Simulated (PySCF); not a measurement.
Gas-phase reaction: 2 CH3OCH3 + 2 CO2 → 3 CH3COOH

Method: PySCF energies plus ideal-gas RRHO corrections (1 bar). 'Table' is the NASA 1993 thermochemical table (part measured, part estimated). † marks an energy on the PBE0/def2-TZVP geometry and frequencies; other levels use their own. MP2 and CCSD(T) freeze the core. 6-31G* has spherical d functions here. All species are closed-shell singlets. B3LYP is the form with VWN-RPA correlation. MP2 isn't extrapolated to the basis-set limit. CCSD(T) isn't extrapolated to the basis-set limit.

| level | ΔH°(298 K), kJ |
|---|---|
| table | -141.5 |
| B3LYP/6-31G* | [?] |
| CCSD(T)/def2-TZVPP† | [?] |
| M06-2X/def2-TZVP† | -127.2 |
| MP2/def2-SVP† | -105.1 |
| MP2/def2-TZVPP† | -116.7 |
| PBE0/def2-QZVP† | [?] |
| ωB97M-V/def2-TZVP† | [?] |
| ωB97X-V/def2-TZVP† | -133.8 |

Fill in the missing entries.


- B3LYP/6-31G*, ΔH°(298 K), kJ: -83.1
- CCSD(T)/def2-TZVPP†, ΔH°(298 K), kJ: -125.2
- PBE0/def2-QZVP†, ΔH°(298 K), kJ: -145.1
- ωB97M-V/def2-TZVP†, ΔH°(298 K), kJ: -140.0
